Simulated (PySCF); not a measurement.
Gas-phase reaction: 2 vinylsilane + C₄H₈ (1-butene) = 2 CH₃SiH₃ + 2 C₃H₄ (propyne)

Method: PySCF energies plus ideal-gas RRHO corrections (1 bar). S°(298 K) at PBE0/def2-TZVP differs from the NASA 1993 table for C₄H₈ (1-butene) (-15 J/mol/K); whether the harmonic model or the table's entry is off was not settled. † marks an energy on the PBE0/def2-TZVP geometry and frequencies; other levels use their own. 6-31G* has spherical d functions here. All species are closed-shell singlets. B3LYP is the form with VWN-RPA correlation. The harmonic model lacks anharmonicity and excited electronic states, which grow with temperature; levels with a mode under 35 cm⁻¹ are left out. Internal rotation in vinylsilane, C₄H₈ (1-butene), CH₃SiH₃ is treated as a harmonic vibration of one conformer, which makes the entropy rough.

ΔH° and ΔS° at 298 K: B3LYP/def2-TZVP† 118 kJ, 139 J/K; BLYP/def2-TZVP† 104 kJ, 139 J/K; HF/6-31G* 130 kJ, 139 J/K; PBE0/def2-SVP† 158 kJ, 139 J/K; PBE0/def2-TZVP 141 kJ, 139 J/K.

Question: With the heat capacities included, give log10 K (1 bar) at 500, 600, 1000, 1800, 2000 K from B3LYP/def2-TZVP†, BLYP/def2-TZVP†, HF/6-31G*, PBE0/def2-SVP†, PBE0/def2-TZVP.

Answer: 
```csv
T (K),B3LYP/def2-TZVP†,BLYP/def2-TZVP†,HF/6-31G*,PBE0/def2-SVP†,PBE0/def2-TZVP
500,-5.0,-3.6,-6.2,-9.1,-7.4
600,-2.9,-1.7,-3.9,-6.4,-4.9
1000,1.2,1.9,0.7,-0.8,0.0
1800,3.8,4.2,3.6,2.7,3.2
2000,4.1,4.5,3.9,3.1,3.5
```
